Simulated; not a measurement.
Compounds of Si with 4 ligands, in which CH3 is traded for F. Quantity: electronic atomisation energy to ground-state atoms, in kcal/mol. No sound run stands for n(F) = 3. Each molecule is optimised on its own at B3LYP-D3(BJ)/def2-TZVP. Valence correlation only, unless marked. Open shells are spin-unrestricted. Spin-orbit coupling is left out. Non-relativistic. CBS(X,Y): correlation extrapolated as X^-3; Hartree-Fock from the larger set. The bracket is a focal-point correction in the basis named. The first level has limits of its own: it lacks core correlation, which all-electron functionals hold.

| n(F) | species (SMILES) | RI-MP2/CBS(aug-cc-pV(T+d)Z,aug-cc-pV(Q+d)Z)+[CCSD(T)-MP2]/aug-cc-pV(T+d)Z | PBE/def2-TZVPD | r2SCAN-D4/def2-TZVPD (unnamed code + dftd4) |
|---|---|---|---|---|
| 0 | C[Si](C)(C)C | 1543.5 | 1545.7 | 1543.3 |
| 1 | C[Si](C)(C)F | ? | ? | ? |
| 2 | C[Si](C)(F)F | 1063.5 | 1062.5 | 1059.9 |
| 4 | F[Si](F)(F)F | 576.3 | 569.1 | 567.9 |

Task: Fit a straight line through the known rows at each level by least squares, predict the withheld row (n(F) = 1), and compare with the run.

Result: 
- The known rows have mean n(F) = 2 and Σ(n(F) - mean)² = 8.
- RI-MP2/CBS(aug-cc-pV(T+d)Z,aug-cc-pV(Q+d)Z)+[CCSD(T)-MP2]/aug-cc-pV(T+d)Z: mean 1061.100, Σ(n(F) - mean)(y - mean) = -1934.400, slope -241.800 kcal/mol a step; the line gives 1061.100 + (-241.800)×(1 - 2) = 1302.9; the run gives 1303.0, +0.1 from the line, whose largest residual on the known rows is 2.4.
- PBE/def2-TZVPD: mean 1059.100, Σ(n(F) - mean)(y - mean) = -1953.200, slope -244.150 kcal/mol a step; the line gives 1059.100 + (-244.150)×(1 - 2) = 1303.2; the run gives 1303.9, +0.7 from the line, whose largest residual on the known rows is 3.4.
- r2SCAN-D4/def2-TZVPD: mean 1057.033, Σ(n(F) - mean)(y - mean) = -1950.800, slope -243.850 kcal/mol a step; the line gives 1057.033 + (-243.850)×(1 - 2) = 1300.9; the run gives 1301.3, +0.4 from the line, whose largest residual on the known rows is 2.9.
- PBE minus the first level along the series: +2.2, +0.9, -1.0, -7.2 kcal/mol.
